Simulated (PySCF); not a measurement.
Zinc-blende AlN (metastable phase): lattice constant a by level of theory

No measured value is used here.

| level (code) | value (Å) |
|---|---|
| PBE (PySCF) | ___ |
| PBE0 (PySCF) | 4.352 ± 0.02 |
| Hartree–Fock (PySCF) | 4.360 ± 0.02 |
| CCSD(T) (PySCF) | 4.383 ± 0.02 |

### Question
Some entries are withheld; supply them.

### Answer

- PBE (PySCF), value (Å): 4.407 ± 0.02

A ± on a computed value is a rough bar: the spread of its extrapolation, a floor set from checks against published values, or a statistical error.
